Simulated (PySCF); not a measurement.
# BH2F (SMILES [H]B([H])F) at CCSD(T)/STO-3G

What is the energy change on altering one bond length of BH2F at CCSD(T)/STO-3G? Input form: a Python script.

The calculation is run with PySCF 2.14.0.

7 further runs of the same task are left out: 7 set aside as unsound or not needed.

**1. Starting point**

BH2F: 4 atoms, total charge 0, spin state singlet. As SMILES, `[H]B([H])F`. The shape is that of a GFN2-xTB optimisation.

Bond lengths: B1–F4 1.306 Å, B1–H2 1.171 Å, B1–H3 1.171 Å. Angles: H2–B1–F4 117.3°, H3–B1–F4 117.3°, H2–B1–H3 125.4°.

**2. The energy at CCSD(T)/STO-3G**

File input.py:

```python
from pyscf import gto, cc

mol = gto.Mole()
mol.atom = '''
B    0.029990   0.049200   0.000600
H    1.198420  -0.033970   0.015630
H   -0.578270   1.050180  -0.019450
F   -0.650140  -1.065400   0.003230
'''
mol.max_memory = 1860
mol.basis = 'sto-3g'
mol.charge = 0
mol.verbose = 4
mol.build()

mf = mol.RHF()
mf.conv_tol = 1e-10
mf.kernel()
if not mf.converged:
    mf = mf.newton().run(mf.mo_coeff, mf.mo_occ)

mycc = cc.CCSD(mf, frozen=2)
mycc.kernel()
e_t = mycc.ccsd_t()
etot = mycc.e_tot + e_t
print('E(%s) = %.9f' % ('CCSD(T)', etot))
```

The run is started by

```console
$ OMP_NUM_THREADS=1 python input.py
```

What it wrote:

```text
PySCF version 2.14.0

[INPUT] num. atoms = 4
[INPUT] num. electrons = 16
[INPUT] charge = 0
[INPUT] spin (= nelec alpha-beta = 2S) = 0
[INPUT] symmetry False subgroup None
[INPUT] Mole.unit = angstrom
[INPUT] Symbol           X                Y                Z      unit          X                Y                Z       unit  Magmom
[INPUT]  1 B      0.029990000000   0.049200000000   0.000600000000 AA    0.056672886476   0.092974525329   0.001133835675 Bohr   0.0
[INPUT]  2 H      1.198420000000  -0.033970000000   0.015630000000 AA    2.264685582201  -0.064193996451   0.029536419327 Bohr   0.0
[INPUT]  3 H     -0.578270000000   1.050180000000  -0.019450000000 AA   -1.092771926052   1.984552581496  -0.036755173123 Bohr   0.0
[INPUT]  4 F     -0.650140000000  -1.065400000000   0.003230000000 AA   -1.228586542625  -2.013314213112   0.006103815382 Bohr   0.0

nuclear repulsion = 27.5083481838548
number of shells = 8
number of NR pGTOs = 36
number of NR cGTOs = 12
basis = sto-3g
ecp = {}

******** <class 'pyscf.scf.hf.RHF'> ********
method = RHF
initial guess = minao
damping factor = 0
level_shift factor = 0
DIIS = <class 'pyscf.scf.diis.CDIIS'>
diis_start_cycle = 1
diis_space = 8
diis_damp = 0
SCF conv_tol = 1e-10
SCF conv_tol_grad = None
SCF max_cycles = 50
direct_scf = True
direct_scf_tol = 1e-13
Set gradient conv threshold to 1e-05
Initial guess from minao.
init E= -123.516737862512
  HOMO = -0.320075766708791  LUMO = 0.167503603090034  gap/eV = 13.26771
cycle= 1 E= -123.543792096525  delta_E= -0.0271  |g|= 0.37  |ddm|= 2.04
  HOMO = -0.347987769481383  LUMO = 0.244309528438372  gap/eV = 16.11723
cycle= 2 E= -123.598918199171  delta_E= -0.0551  |g|= 0.109  |ddm|= 0.639
  HOMO = -0.404589370530591  LUMO = 0.275052652820835  gap/eV = 18.49400
cycle= 3 E= -123.602664776569  delta_E= -0.00375  |g|= 0.0193  |ddm|= 0.145
  HOMO = -0.405628721296072  LUMO = 0.277609417182014  gap/eV = 18.59186
cycle= 4 E= -123.602859501412  delta_E= -0.000195  |g|= 0.00128  |ddm|= 0.0427
  HOMO = -0.405735562911799  LUMO = 0.277064227611416  gap/eV = 18.57993
cycle= 5 E= -123.602860491436  delta_E= -9.9e-07  |g|= 0.000427  |ddm|= 0.00266
  HOMO = -0.405765074757753  LUMO = 0.277133610029755  gap/eV = 18.58262
cycle= 6 E= -123.602860608026  delta_E= -1.17e-07  |g|= 8.6e-05  |ddm|= 0.000984
  HOMO = -0.405745282400496  LUMO = 0.277123034065925  gap/eV = 18.58179
cycle= 7 E= -123.602860615728  delta_E= -7.7e-09  |g|= 1.09e-05  |ddm|= 0.000274
  HOMO = -0.405743416078234  LUMO = 0.277118688936285  gap/eV = 18.58162
cycle= 8 E= -123.602860615832  delta_E= -1.04e-10  |g|= 8.85e-07  |ddm|= 3.22e-05
  HOMO = -0.405743119295871  LUMO = 0.277118790292821  gap/eV = 18.58162
cycle= 9 E= -123.602860615833  delta_E= -4.83e-13  |g|= 5.97e-08  |ddm|= 2.02e-06
  HOMO = -0.405743115688933  LUMO = 0.277118752912732  gap/eV = 18.58162
Extra cycle  E= -123.602860615833  delta_E= -2.84e-14  |g|= 2.81e-08  |ddm|= 1.06e-07
converged SCF energy = -123.602860615833

******** <class 'pyscf.cc.ccsd.CCSD'> ********
CC2 = 0
CCSD nocc = 6, nmo = 10
frozen orbitals 2
max_cycle = 50
direct = 0
conv_tol = 1e-07
conv_tol_normt = 1e-05
diis_space = 6
diis_start_cycle = 0
diis_start_energy_diff = 1e+09
Init t2, MP2 energy = -123.664388812328  E_corr(MP2) -0.0615281964949243
Init E_corr(CCSD) = -0.0615281964949245
cycle = 1  E_corr(CCSD) = -0.0692368341496223  dE = -0.00770863765  norm(t1,t2) = 0.0536849
cycle = 2  E_corr(CCSD) = -0.0753342633516656  dE = -0.0060974292  norm(t1,t2) = 0.018917
cycle = 3  E_corr(CCSD) = -0.0765727497027797  dE = -0.00123848635  norm(t1,t2) = 0.0102617
cycle = 4  E_corr(CCSD) = -0.0779719755676097  dE = -0.00139922586  norm(t1,t2) = 0.00450858
cycle = 5  E_corr(CCSD) = -0.0778313073404432  dE = 0.000140668227  norm(t1,t2) = 0.00107149
cycle = 6  E_corr(CCSD) = -0.0778385801012439  dE = -7.2727608e-06  norm(t1,t2) = 0.000139227
cycle = 7  E_corr(CCSD) = -0.077837065244105  dE = 1.51485714e-06  norm(t1,t2) = 4.7503e-05
cycle = 8  E_corr(CCSD) = -0.0778365239975752  dE = 5.4124653e-07  norm(t1,t2) = 8.676e-06
cycle = 9  E_corr(CCSD) = -0.077836480190684  dE = 4.38068912e-08  norm(t1,t2) = 2.68651e-06
CCSD converged
E(CCSD) = -123.6806970960236  E_corr = -0.07783648019068398
CCSD(T) correction = -0.00414003231999862
E(CCSD(T)) = -123.684837128
```

Wall time 0.87 s (1 thread of Arm Neoverse V1, shared host); peak memory 0.12 GiB.

**3. The distorted shape, same level**

File run.py:

```python
from pyscf import gto, scf, cc

mol = gto.M(
    atom='B 0.370062 0.606511 -0.000715; H 1.538492 0.523341 0.014315; H -0.238198 1.607491 -0.020765; F -0.650140 -1.065400 0.003230',
    max_memory=1860,
    verbose=3,
    basis='sto-3g',
    spin=0,
)

hf = scf.RHF(mol)
hf.conv_tol = 1e-10
hf.kernel()
if not hf.converged:
    hf = hf.newton().run(hf.mo_coeff, hf.mo_occ)

mycc = cc.CCSD(hf, frozen=2)
mycc.kernel()
e_t = mycc.ccsd_t()
etot = mycc.e_tot + e_t
print('E(%s) = %.9f' % ('CCSD(T)', etot))
```

The run is started by

```console
$ OMP_NUM_THREADS=1 python run.py
```

What it wrote:

```text
converged SCF energy = -123.412197004041
E(CCSD) = -123.5248652008405  E_corr = -0.1126681967998927
CCSD(T) correction = -0.00315653038482784
E(CCSD(T)) = -123.528021731
```

It took 0.74 s on 1 thread of Arm Neoverse V1, shared host; peak memory 0.1 GiB.

**4. What came out**

Level: CCSD(T)/STO-3G, 2 core orbitals frozen.

| quantity | value |
| --- | --- |
| first shape: total energy | -123.68484 Eh |
| first shape: dipole moment (Hartree–Fock density) | 0.19 D |
| first shape: HOMO energy (Hartree–Fock orbitals) | -11.04 eV |
| first shape: LUMO energy (Hartree–Fock orbitals) | 7.54 eV |
| first shape: HOMO–LUMO gap (Hartree–Fock orbitals) | 18.58 eV |
| first shape: correlation energy (2 core orbitals frozen) | -82.0 mEh |
| first shape: (T) correction | -4.14 mEh |
| first shape: T1 diagnostic | 0.021 |
| distorted shape: total energy | -123.52802 Eh |
| distorted shape: dipole moment (Hartree–Fock density) | 1.65 D |
| distorted shape: HOMO energy (Hartree–Fock orbitals) | -9.39 eV |
| distorted shape: LUMO energy (Hartree–Fock orbitals) | 5.81 eV |
| distorted shape: HOMO–LUMO gap (Hartree–Fock orbitals) | 15.20 eV |
| distorted shape: correlation energy (2 core orbitals frozen) | -115.8 mEh |
| distorted shape: (T) correction | -3.16 mEh |
| distorted shape: T1 diagnostic | 0.027 |
| energy change with the B1–F4 bond stretched from 1.306 to 1.959 Å | 4.267 eV |

**Reading.** With the B1–F4 bond stretched from 1.306 to 1.959 Å the energy rises by 4.27 eV (412 kJ/mol). The first shape isn't relaxed at this level, so the change isn't measured from a minimum. The minimal basis adds a large error of its own. The T1 diagnostic (first shape) of 0.021 is above the customary mark for such species, so a single reference may not serve. Mulliken charges (first shape) of the mean-field density run from -0.18 on F4 to +0.33 on B1; they depend strongly on the basis. The triples (first shape) make up 5.1 % of the correlation energy. The T1 diagnostic (distorted shape) of 0.027 is above the customary mark for such species, so a single reference may not serve. Mulliken charges (distorted shape) of the mean-field density run from -0.18 on F4 to +0.27 on B1; they depend strongly on the basis.
